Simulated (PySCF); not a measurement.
# C3H4F2: spin-spin couplings at several levels of theory, part 3 of 3

PySCF 2.14.0. Atoms count from 0. Earlier steps stand in the parts before.

## 10. Indirect couplings: B3LYP/pcJ-0

The job: settings as JSON, then the geometry in Å.

```
{"job": {"kind": "j", "xc": "B3LYP", "basis": "pcJ-0"}, "charge": 0, "multiplicity": 1}
C      1.372119     0.294894    -0.019558
C      0.116401     0.399753     0.406450
C     -1.009646    -0.424242    -0.129415
F     -2.032511     0.381601    -0.503481
F     -0.625885    -1.141619    -1.207388
H      1.640317    -0.412421    -0.808590
H      2.167398     0.913185     0.403259
H     -0.166763     1.102565     1.196997
H     -1.403304    -1.131908     0.624913
```

Method: B3LYP/pcJ-0 indirect spin-spin coupling, non-relativistic, gas phase.

What it wrote:

```text
coarse grid: 7912 points
cycle   1  E = -315.7297812447  dE =  2.596e-01  |g| = 7.304e-01  |ddm| = 2.899e+00
cycle   2  E = -315.6554296333  dE =  7.435e-02  |g| = 1.026e+00  |ddm| = 1.258e+00
cycle   3  E = -315.8254981670  dE = -1.701e-01  |g| = 7.968e-02  |ddm| = 7.149e-01
cycle   4  E = -315.8262329051  dE = -7.347e-04  |g| = 6.031e-02  |ddm| = 1.248e-01
cycle   5  E = -315.8271405632  dE = -9.077e-04  |g| = 1.343e-02  |ddm| = 5.786e-02
cycle   6  E = -315.8271862344  dE = -4.567e-05  |g| = 1.101e-03  |ddm| = 1.304e-02
cycle   7  E = -315.8271864688  dE = -2.344e-07  |g| = 4.793e-04  |ddm| = 1.526e-03
final grid: 78320 points
cycle   8  E = -315.7614128721  dE = -8.501e-05  |g| = 3.933e-03  |ddm| = 7.283e-03
cycle   9  E = -315.7614130227  dE = -1.506e-07  |g| = 2.345e-03  |ddm| = 4.529e-03
cycle  10  E = -315.7614140943  dE = -1.072e-06  |g| = 1.033e-03  |ddm| = 3.096e-03
cycle  11  E = -315.7614142824  dE = -1.882e-07  |g| = 2.795e-04  |ddm| = 9.012e-04
cycle  12  E = -315.7614142978  dE = -1.534e-08  |g| = 6.893e-05  |ddm| = 2.571e-04
cycle  13  E = -315.7614142990  dE = -1.206e-09  |g| = 8.351e-06  |ddm| = 6.322e-05
cycle  14  E = -315.7614142990  dE = -1.262e-11  |g| = 3.481e-06  |ddm| = 9.403e-06
converged SCF energy = -315.7614142990

Indirect spin-spin couplings (Hz)
  i      j    bonds     total        FC       PSO       DSO        SD
  0 C    1 C    1     61.479    67.711   -10.452     0.180     4.040
  0 C    2 C    2     -2.599    -2.499    -0.070    -0.000    -0.031
  0 C    3 F    3      4.293     6.077    -0.079    -0.308    -1.397
  0 C    4 F    3      1.297     2.193    -0.719     0.034    -0.211
  0 C    5 H    1    151.086   150.187     0.065     0.732     0.103
  0 C    6 H    1    150.403   149.491     0.172     0.648     0.093
  0 C    7 H    2     -4.330    -2.236    -1.478    -0.489    -0.127
  0 C    8 H    3      3.541     3.856     0.083    -0.352    -0.046
  1 C    2 C    1     43.105    43.550    -1.611     0.325     0.841
  1 C    3 F    2     11.667    14.558    -4.088     0.033     1.164
  1 C    4 F    2     15.229    15.672    -1.703    -0.009     1.269
  1 C    5 H    2     -5.956    -3.686    -1.705    -0.383    -0.182
  1 C    6 H    2     -2.375    -0.247    -1.547    -0.434    -0.147
  1 C    7 H    1    150.070   148.735     0.325     0.988     0.022
  1 C    8 H    2      2.640     2.630    -0.030    -0.040     0.080
  2 C    3 F    1   -410.541  -411.105   -13.479     1.151    12.892
  2 C    4 F    1   -394.367  -392.225   -15.766     1.176    12.448
  2 C    5 H    3      6.201     6.242    -0.078     0.057    -0.020
  2 C    6 H    3     11.761    11.869     0.229    -0.378     0.040
  2 C    7 H    2      6.229     6.301    -0.127     0.034     0.021
  2 C    8 H    1    157.341   156.785    -0.698     1.537    -0.283
  3 F    4 F    2    189.798   -59.703   151.584    -0.439    98.356
  3 F    5 H    4     -3.834    -3.489     1.650    -1.145    -0.850
  3 F    6 H    4     -2.748    -3.006     1.307    -1.267     0.218
  3 F    7 H    3      1.912     0.020     1.878    -0.060     0.073
  3 F    8 H    2     44.413    45.484     3.147    -0.741    -3.477
  4 F    5 H    4      0.829     0.871    -1.333     1.289     0.003
  4 F    6 H    4      1.919     2.504     1.059    -1.368    -0.276
  4 F    7 H    3     15.639    16.457     1.365    -2.069    -0.114
  4 F    8 H    2     48.429    49.506     2.942    -0.712    -3.307
  5 H    6 H    2      0.720     1.337     2.154    -3.134     0.363
  5 H    7 H    3     17.718    18.976     1.446    -3.041     0.337
  5 H    8 H    4     -2.682    -2.070     0.569    -1.165    -0.016
  6 H    7 H    3     11.162    11.936    -0.192    -0.576    -0.007
  6 H    8 H    4     -2.521    -1.918     0.923    -1.578     0.052
  7 H    8 H    3      1.370     1.443     0.371    -0.535     0.091
```

It took 6.8 s on 1 thread of Arm Neoverse V2, shared host; peak memory 0.48 GiB.

Key values: J(C2,F3) -402.5 Hz, J(F3,F4) 189.8 Hz, J(C2,H8) 157.3 Hz (means over like pairs).

## 11. J couplings: B3LYP/aug-cc-pVTZ-J

The job, as its differences from that of step 10:

```diff
@@ -1,2 +1,2 @@
-{"job": {"kind": "j", "xc": "B3LYP", "basis": "pcJ-0"}, "charge": 0, "multiplicity": 1}
+{"job": {"kind": "j", "xc": "B3LYP", "basis": "aug-cc-pVTZ-J"}, "charge": 0, "multiplicity": 1}
 C      1.372119     0.294894    -0.019558
```

Method: B3LYP/aug-cc-pVTZ-J indirect spin-spin coupling, non-relativistic, gas phase.

What it wrote:

```text
coarse grid: 7912 points
cycle   1  E = -316.4360090400  dE =  5.456e-01  |g| = 7.324e-01  |ddm| = 3.530e+00
cycle   2  E = -316.3272329115  dE =  1.088e-01  |g| = 1.137e+00  |ddm| = 1.297e+00
cycle   3  E = -316.5207479797  dE = -1.935e-01  |g| = 9.169e-02  |ddm| = 7.699e-01
cycle   4  E = -316.5219941508  dE = -1.246e-03  |g| = 5.170e-02  |ddm| = 1.154e-01
cycle   5  E = -316.5225907227  dE = -5.966e-04  |g| = 1.470e-02  |ddm| = 4.897e-02
cycle   6  E = -316.5226380256  dE = -4.730e-05  |g| = 3.557e-03  |ddm| = 1.453e-02
cycle   7  E = -316.5226409462  dE = -2.921e-06  |g| = 4.688e-04  |ddm| = 3.282e-03
final grid: 78320 points
cycle   8  E = -316.5201140533  dE = -1.780e-04  |g| = 7.478e-03  |ddm| = 1.988e-01
cycle   9  E = -316.5201051982  dE =  8.855e-06  |g| = 1.045e-02  |ddm| = 1.443e-02
cycle  10  E = -316.5201219157  dE = -1.672e-05  |g| = 9.166e-04  |ddm| = 7.250e-03
cycle  11  E = -316.5201219810  dE = -6.534e-08  |g| = 5.163e-04  |ddm| = 1.040e-03
cycle  12  E = -316.5201220400  dE = -5.897e-08  |g| = 1.297e-04  |ddm| = 5.005e-04
cycle  13  E = -316.5201220438  dE = -3.782e-09  |g| = 3.802e-05  |ddm| = 1.385e-04
cycle  14  E = -316.5201220441  dE = -3.262e-10  |g| = 7.701e-06  |ddm| = 3.240e-05
converged SCF energy = -316.5201220441

Indirect spin-spin couplings (Hz)
  i      j    bonds     total        FC       PSO       DSO        SD
  0 C    1 C    1     77.976    83.836    -9.787     0.157     3.770
  0 C    2 C    2      0.215     0.271    -0.016    -0.004    -0.036
  0 C    3 F    3      9.026    10.475     0.271    -0.331    -1.390
  0 C    4 F    3     13.158    14.046    -0.668     0.018    -0.240
  0 C    5 H    1    172.719   171.720     0.150     0.613     0.236
  0 C    6 H    1    173.340   172.284     0.308     0.526     0.223
  0 C    7 H    2     -0.731     0.876    -1.150    -0.529     0.072
  0 C    8 H    3      3.481     3.526     0.304    -0.368     0.019
  1 C    2 C    1     57.935    58.432    -1.712     0.317     0.898
  1 C    3 F    2     22.748    27.065    -4.896    -0.008     0.588
  1 C    4 F    2     20.296    22.486    -2.855    -0.053     0.717
  1 C    5 H    2     -3.021    -1.179    -1.444    -0.422     0.024
  1 C    6 H    2      0.364     2.021    -1.260    -0.473     0.075
  1 C    7 H    1    171.270   170.045     0.192     0.872     0.161
  1 C    8 H    2      3.918     4.025    -0.089    -0.066     0.048
  2 C    3 F    1   -312.344  -315.007   -10.745     0.978    12.430
  2 C    4 F    1   -318.499  -316.953   -14.166     1.000    11.620
  2 C    5 H    3      7.200     7.243    -0.051     0.051    -0.043
  2 C    6 H    3     12.343    12.321     0.373    -0.390     0.040
  2 C    7 H    2      9.698     9.782    -0.142     0.011     0.047
  2 C    8 H    1    189.658   189.194    -1.105     1.433     0.136
  3 F    4 F    2    221.978    38.148   110.213    -0.757    74.374
  3 F    5 H    4     -6.617    -5.845     1.207    -1.218    -0.761
  3 F    6 H    4     -4.110    -4.176     1.182    -1.327     0.211
  3 F    7 H    3      4.725     4.165     0.794    -0.165    -0.069
  3 F    8 H    2     65.041    68.370     1.432    -1.049    -3.712
  4 F    5 H    4      1.246     1.674    -1.662     1.314    -0.080
  4 F    6 H    4      2.688     2.917     1.451    -1.430    -0.250
  4 F    7 H    3     21.310    23.282     0.386    -2.201    -0.157
  4 F    8 H    2     67.190    70.384     1.404    -1.020    -3.577
  5 H    6 H    2      2.841     2.318     3.575    -3.393     0.342
  5 H    7 H    3     19.380    19.601     2.661    -3.150     0.268
  5 H    8 H    4     -2.242    -2.147     1.150    -1.214    -0.031
  6 H    7 H    3     12.750    13.078     0.378    -0.650    -0.054
  6 H    8 H    4     -1.940    -1.915     1.563    -1.629     0.041
  7 H    8 H    3      1.532     1.479     0.611    -0.625     0.066
```

Run time: 53 s. Hardware: 1 thread of Arm Neoverse V2, shared host; peak memory 0.98 GiB.

In short: J(C2,F3) -315.4 Hz, J(F3,F4) 222.0 Hz, J(C2,H8) 189.7 Hz (means over like pairs).

## 12. J couplings: B3LYP/def2-TZVP

The job, as its differences from that of step 11:

```diff
@@ -1,2 +1,2 @@
-{"job": {"kind": "j", "xc": "B3LYP", "basis": "aug-cc-pVTZ-J"}, "charge": 0, "multiplicity": 1}
+{"job": {"kind": "j", "xc": "B3LYP", "basis": "def2-TZVP"}, "charge": 0, "multiplicity": 1}
 C      1.372119     0.294894    -0.019558
```

With the program's defaults for keys left out, this is: B3LYP/def2-TZVP indirect spin-spin coupling, non-relativistic, gas phase.

What it wrote:

```text
coarse grid: 7912 points
cycle   1  E = -316.4327431446  dE =  5.554e-01  |g| = 7.344e-01  |ddm| = 2.220e+00
cycle   2  E = -316.3221235214  dE =  1.106e-01  |g| = 1.140e+00  |ddm| = 1.011e+00
cycle   3  E = -316.5193776448  dE = -1.973e-01  |g| = 9.073e-02  |ddm| = 6.246e-01
cycle   4  E = -316.5207202535  dE = -1.343e-03  |g| = 4.880e-02  |ddm| = 8.486e-02
cycle   5  E = -316.5212538315  dE = -5.336e-04  |g| = 1.474e-02  |ddm| = 3.462e-02
cycle   6  E = -316.5213032089  dE = -4.938e-05  |g| = 3.174e-03  |ddm| = 1.029e-02
cycle   7  E = -316.5213055562  dE = -2.347e-06  |g| = 4.820e-04  |ddm| = 2.170e-03
final grid: 78320 points
cycle   8  E = -316.5224022089  dE = -5.122e-05  |g| = 5.512e-03  |ddm| = 4.650e-02
cycle   9  E = -316.5223974356  dE =  4.773e-06  |g| = 7.718e-03  |ddm| = 6.779e-03
cycle  10  E = -316.5224075870  dE = -1.015e-05  |g| = 7.505e-04  |ddm| = 3.999e-03
cycle  11  E = -316.5224076619  dE = -7.488e-08  |g| = 2.723e-04  |ddm| = 6.206e-04
cycle  12  E = -316.5224076773  dE = -1.539e-08  |g| = 9.320e-05  |ddm| = 2.012e-04
cycle  13  E = -316.5224076792  dE = -1.958e-09  |g| = 2.967e-05  |ddm| = 7.735e-05
cycle  14  E = -316.5224076794  dE = -2.004e-10  |g| = 6.758e-06  |ddm| = 2.100e-05
converged SCF energy = -316.5224076794

Indirect spin-spin couplings (Hz)
  i      j    bonds     total        FC       PSO       DSO        SD
  0 C    1 C    1     79.903    85.389    -9.389     0.152     3.751
  0 C    2 C    2      0.219     0.274    -0.015    -0.005    -0.035
  0 C    3 F    3      7.517     9.074     0.189    -0.330    -1.416
  0 C    4 F    3     12.916    13.838    -0.700     0.019    -0.241
  0 C    5 H    1    162.219   161.226     0.311     0.641     0.040
  0 C    6 H    1    162.395   161.361     0.437     0.556     0.040
  0 C    7 H    2     -0.749     0.919    -1.187    -0.528     0.048
  0 C    8 H    3      2.899     3.013     0.247    -0.368     0.007
  1 C    2 C    1     59.108    59.576    -1.687     0.315     0.903
  1 C    3 F    2     22.288    26.432    -4.821    -0.003     0.680
  1 C    4 F    2     19.271    21.286    -2.744    -0.050     0.779
  1 C    5 H    2     -2.888    -1.009    -1.466    -0.422     0.009
  1 C    6 H    2      0.202     1.921    -1.298    -0.472     0.052
  1 C    7 H    1    161.600   160.340     0.376     0.904    -0.020
  1 C    8 H    2      3.751     3.841    -0.094    -0.061     0.065
  2 C    3 F    1   -331.496  -334.682   -10.565     1.005    12.746
  2 C    4 F    1   -337.265  -336.434   -13.827     1.026    11.970
  2 C    5 H    3      6.534     6.555    -0.031     0.051    -0.040
  2 C    6 H    3     11.377    11.427     0.302    -0.390     0.039
  2 C    7 H    2      9.007     9.020    -0.077     0.009     0.055
  2 C    8 H    1    177.719   176.973    -0.626     1.440    -0.068
  3 F    4 F    2    194.987     5.577   112.708    -0.724    77.425
  3 F    5 H    4     -6.316    -5.187     0.856    -1.209    -0.776
  3 F    6 H    4     -4.076    -3.799     0.828    -1.320     0.215
  3 F    7 H    3      3.871     3.464     0.612    -0.152    -0.053
  3 F    8 H    2     57.034    60.650     1.201    -1.009    -3.808
  4 F    5 H    4      1.430     1.634    -1.477     1.313    -0.041
  4 F    6 H    4      1.930     2.518     1.087    -1.422    -0.253
  4 F    7 H    3     17.524    20.091    -0.260    -2.186    -0.121
  4 F    8 H    2     60.131    63.648     1.104    -0.980    -3.641
  5 H    6 H    2      2.886     2.957     2.917    -3.351     0.363
  5 H    7 H    3     15.851    16.731     1.985    -3.134     0.268
  5 H    8 H    4     -2.067    -1.797     0.969    -1.206    -0.032
  6 H    7 H    3      9.638    10.043     0.306    -0.637    -0.074
  6 H    8 H    4     -1.916    -1.601     1.262    -1.622     0.045
  7 H    8 H    3      1.255     1.233     0.572    -0.610     0.061
```

Run time: 23 s. Hardware: 1 thread of Arm Neoverse V2, shared host; peak memory 0.72 GiB.

The basis is not made for couplings: without tight functions at the nuclei these values are rough.

This run: J(C2,F3) -334.4 Hz, J(F3,F4) 195.0 Hz, J(C2,H8) 177.7 Hz (means over like pairs).

## 13. Run by run: spin-spin couplings

Couplings (Hz), each a mean over the pairs like the one named, with basis size and wall time:

```tsv
run	C2–F3	F3–F4	C2–H8	C0–H6	C0–H5	C1–H7	C0–C1	functions	time
LDA/pcJ-1	-320.9	195.5	143.3	133.4	131.4	131.1	59.7	175	9.1 s
PBE/pcJ-1	-331.5	214.9	170.2	157.0	156.0	154.2	73.0	175	16 s
KT2/pcJ-1	-331.6	185.2	184.0	168.3	166.2	164.5	61.5	175	17 s
PBE0/pcJ-1	-294.9	268.4	177.2	162.6	161.5	160.1	79.8	175	22 s
B97-2/pcJ-1	-290.0	239.0	169.5	156.4	155.6	153.2	78.0	175	21 s
CAM-B3LYP/pcJ-1	-286.4	264.4	184.0	168.9	168.0	166.6	81.1	175	28 s
BHandHLYP/pcJ-1	-255.0	318.5	200.5	185.1	184.3	182.4	96.5	175	24 s
B3LYP/pcJ-0	-402.5	189.8	157.3	150.4	151.1	150.1	61.5	77	6.8 s
B3LYP/aug-cc-pVTZ-J	-315.4	222.0	189.7	173.3	172.7	171.3	78.0	310	53 s
B3LYP/def2-TZVP	-334.4	195.0	177.7	162.4	162.2	161.6	79.9	179	23 s
```

## 14. What came out

The summary covers parts 1 to 3.

```
                                 quantity                     value
                              point group                        C1
     rotational constants (main isotopes)      9.00, 4.21, 3.12 GHz
largest coupling of the table (LDA/pcJ-1)  1J(C,F) C2–F3, -320.9 Hz
  range of J(C2,F3), mean over like pairs       -402.5 to -255.0 Hz
```

In words: Single values in the summary come from the first run of each kind that ended normally (LDA/pcJ-1), which need not be the best level. The optimisation took 9 steps and gained 0.076 eV; among the close pairs (by a distance rule), C0–H5 changed most, from 1.056 to 1.093 Å. Of the pairs tabulated at LDA/pcJ-1, C2–F3 (mean over like pairs) couples most strongly (-320.9 Hz; Fermi contact -320.6 Hz). Couplings across rotatable bonds belong to this one conformer; where others are populated, the observed values are averages. Density functionals describe couplings to fluorine poorly, F–F couplings above all, so those rows are rough. The coupling C2–F3, as a mean over pairs of its kind, runs from -402.5 Hz (B3LYP/pcJ-0) to -255.0 Hz (BHandHLYP/pcJ-1). Couplings from bases without tight functions are rough.
